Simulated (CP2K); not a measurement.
**C4H10S (1-butanethiol) at GFN1-xTB**

What is the energy difference between two shapes of C4H10S (1-butanethiol) at GFN1-xTB? 

The results are computed with CP2K 2026.2.

4 further runs of the same task are left out: 1 that didn't finish, 3 set aside as unsound or not needed.

### Step 1. The molecule

C4H10S has 15 atoms, charge 0, and is taken as a singlet. SMILES: `CCCCS`. The shape is that of a PBE0-D4/def2-TZVP optimisation. This is one conformer, not always the lowest.

Bond lengths: C1–C2 1.519 Å, C2–C3 1.521 Å, C3–C4 1.516 Å, C4–S5 1.811 Å, C1–H6 1.093 Å, C1–H7 1.092 Å, C1–H8 1.093 Å, C2–H9 1.096 Å, C2–H10 1.096 Å, C3–H11 1.096 Å, C3–H12 1.095 Å, C4–H13 1.094 Å, C4–H14 1.093 Å, S5–H15 1.343 Å. Some angles: C1–C2–C3 112.7°, C2–C3–C4 112.6°, C3–C4–S5 114.4°, C1–C2–H9 109.7°, C1–C2–H10 109.7°, C3–C2–H9 109.4°, C3–C2–H10 109.2°, C2–C1–H6 111.1°, C2–C1–H7 111.5°, C2–C1–H8 111.1°.

### Step 2. The energy at GFN1-xTB

File job.inp:

```
&GLOBAL
    PROJECT_NAME job
    RUN_TYPE ENERGY
    PRINT_LEVEL MEDIUM
&END GLOBAL

&FORCE_EVAL
    METHOD Quickstep
    &DFT
        CHARGE 0
        MULTIPLICITY 1
        &QS
            METHOD XTB
            EPS_DEFAULT 1.0E-10
            &XTB
                GFN_TYPE 1
                CHECK_ATOMIC_CHARGES F
            &END XTB
        &END QS
        &POISSON
            PERIODIC NONE
            POISSON_SOLVER ANALYTIC
        &END POISSON
        &SCF
            SCF_GUESS ATOMIC
            EPS_SCF 1.0E-06
            MAX_SCF 100
            &DIAGONALIZATION
                ALGORITHM STANDARD
            &END DIAGONALIZATION
            &MIXING
                METHOD BROYDEN_MIXING
                ALPHA 0.4
                NBUFFER 8
            &END MIXING
        &END SCF
        &PRINT
            &MOMENTS
                PERIODIC F
                REFERENCE COM
                MAX_MOMENT 1
            &END MOMENTS
            &MO ON
                ENERGIES T
                OCCUPATION_NUMBERS T
                NDIGITS 6
                &EACH
                    QS_SCF 0
                &END EACH
                ADD_LAST NUMERIC
            &END MO
            &HIRSHFELD OFF
            &END HIRSHFELD
        &END PRINT
    &END DFT
    &SUBSYS
        &CELL
            ABC [angstrom] 16.1 11.9 12.7
            PERIODIC NONE
        &END CELL
        &COORD
            C      5.821550     5.930150     6.451550
            C      7.148950     5.911150     5.713550
            C      8.343250     5.988350     6.652650
            C      9.666650     5.960350     5.913850
            S     11.122250     6.122550     6.979350
            H      5.741850     5.084750     7.140350
            H      4.977750     5.876350     5.760250
            H      5.711850     6.845150     7.040050
            H      7.221250     5.000250     5.108050
            H      7.190150     6.748550     5.007450
            H      8.306550     5.151150     7.359550
            H      8.288550     6.899750     7.256750
            H      9.739550     6.808150     5.226650
            H      9.762250     5.054950     5.309950
            H     10.921250     5.002650     7.692550
        &END COORD
    &END SUBSYS
&END FORCE_EVAL
```

On the command line:

```
$ OMP_NUM_THREADS=1 cp2k.psmp -i job.inp > job.out 2>&1
```

Log:

```text
CP2K| version string:                                       CP2K version 2026.2
[...]
 GLOBAL| Method name                                                        CP2K
[...]
 GLOBAL| Run type                                                         ENERGY
[...]
                             - Atoms:                                         15
[...]
                             - Spherical basis functions:                     45
[...]
 Number of electrons:                                                         32
[...]
     1 NoMix/Diag. 0.40E+00    0.0     0.24862227       -17.5389148179 -1.75E+01
[...]
    29 Broy./Diag. 0.40E+00    0.0     0.00000021       -17.5542791538  1.57E-07
  *** SCF run converged in    29 steps ***
[...]
 TB_DIPOLE| Moment [Debye]         -0.76870624      -0.62531074      -0.04775921
 TB_DIPOLE| Derivative [a.u.]       0.00000000       0.00000000       0.00000000
[...]
 ENERGY| Total FORCE_EVAL ( QS ) energy [hartree]            -17.554279153765535
[...]
```

It took 0.3 s on 1 thread of Arm Neoverse V2, shared host.

### Step 3. The distorted shape, same level

File gas.inp:

```
&FORCE_EVAL
   METHOD QUICKSTEP
   &DFT
      # Quickstep
      &QS
         METHOD XTB
         EPS_DEFAULT 1.0E-10
         &XTB
            GFN_TYPE 1
            CHECK_ATOMIC_CHARGES F
         &END
      &END
      &POISSON
         PERIODIC NONE
         POISSON_SOLVER ANALYTIC
      &END
      &SCF
         SCF_GUESS ATOMIC
         EPS_SCF 1.0E-06
         MAX_SCF 100
         &DIAGONALIZATION
            ALGORITHM STANDARD
         &END
         &MIXING
            METHOD BROYDEN_MIXING
            ALPHA 0.4
            NBUFFER 8
         &END
      &END
      &PRINT
         &MOMENTS
            PERIODIC F
            REFERENCE COM
            MAX_MOMENT 1
         &END
         &MO ON
            ENERGIES T
            OCCUPATION_NUMBERS T
            NDIGITS 6
            &EACH
               QS_SCF 0
            &END
            ADD_LAST NUMERIC
         &END
         &HIRSHFELD OFF
         &END
      &END
   &END
   # structure
   &SUBSYS
      # vacuum box
      &CELL
         ABC 16.1 11.9 12.7
         PERIODIC NONE
      &END
      &COORD
         C      5.829061     5.935534     6.472469
         C      7.135021     5.885546     5.699900
         C      8.335839     5.965848     6.689385
         C      9.649504     5.960097     5.899716
         S     11.103254     6.116958     6.993518
         H      5.702786     5.065658     7.128503
         H      4.996746     5.895082     5.783181
         H      5.692618     6.831667     7.058389
         H      7.222897     5.003994     5.132669
         H      7.195718     6.741594     5.022844
         H      8.312216     5.113894     7.346602
         H      8.284771     6.912346     7.282181
         H      9.730904     6.792744     5.220588
         H      9.781960     5.051370     5.308747
         H     10.950610     4.987654     7.677156
      &END
   &END
&END

&GLOBAL
   PROJECT gas
   RUN_TYPE ENERGY
   PRINT_LEVEL MEDIUM
&END
```

On the command line:

```
$ OMP_NUM_THREADS=1 cp2k.psmp -i gas.inp > gas.out 2>&1
```

Log:

```text
CP2K| version string:                                       CP2K version 2026.2
[...]
 GLOBAL| Method name                                                        CP2K
[...]
 GLOBAL| Run type                                                         ENERGY
[...]
                             - Atoms:                                         15
[...]
                             - Spherical basis functions:                     45
[...]
 Number of electrons:                                                         32
[...]
     1 NoMix/Diag. 0.40E+00    0.0     0.25392883       -17.5351454150 -1.75E+01
[...]
    28 Broy./Diag. 0.40E+00    0.0     0.00000048       -17.5510356409  4.43E-07
  *** SCF run converged in    28 steps ***
[...]
 TB_DIPOLE| Moment [Debye]         -0.78809092      -0.67524151      -0.10242996
 TB_DIPOLE| Derivative [a.u.]       0.00000000       0.00000000       0.00000000
[...]
 ENERGY| Total FORCE_EVAL ( QS ) energy [hartree]            -17.551035640906072
[...]
```

Run time: 0.3 s. Hardware: 1 thread of Arm Neoverse V2, shared host.

### Step 4. Results

At GFN1-xTB:

| quantity | value |
| --- | --- |
| first shape: total energy | -17.55428 Eh |
| first shape: dipole moment (from atomic charges alone) | 0.99 D |
| first shape: HOMO energy | -10.73 eV |
| first shape: dispersion energy | -13.71 kJ/mol |
| distorted shape: total energy | -17.55104 Eh |
| distorted shape: dipole moment (from atomic charges alone) | 1.04 D |
| distorted shape: HOMO energy | -10.69 eV |
| distorted shape: dispersion energy | -13.71 kJ/mol |
| energy change with the atoms displaced | 0.088 eV |

What this shows: With the atoms displaced the energy rises by 0.09 eV (2.0 kcal/mol). The first shape isn't relaxed at this level, so the change isn't measured from a minimum. The dipole (first shape) comes from point charges on the atoms alone, without atomic dipoles, so it is partial. The dipole (distorted shape) comes from point charges on the atoms alone, without atomic dipoles, so it is partial.
